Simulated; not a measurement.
Results of HSE06 (PAW) for diamond.

An unreconstructed slab of the (110) face, with its geometry taken from r²SCAN and not relaxed further under HSE06, has 16 atoms, two equal faces of 8.963 Å² each and an energy of -4007.5313 eV. A bulk cell of 4 atoms with the same orientation and in-plane k mesh has -1003.5404 eV. Energies are extrapolated to zero smearing.

Settings: plane-wave cutoff 500 eV, 6×8×1 k mesh (along the axes of the cell as run), gaussian smearing 0.02 eV, scalar-relativistic PAW data made under PBE.

Worked out: γ = (E_slab − N E_bulk per atom)/2A = [-4007.5313 − 16 × (-1003.5404/4)]/(2 × 8.963) = 0.3699 eV/Å². With 16.022 J/m² per eV/Å² this is 5.93 J/m², or 3.32 eV per surface cell and face.

Note: the run warned that the count of filled bands differs between k points; the run warned that its SCF threshold was loose for the stress; the run warned that its exchange threshold was loose for the stress.
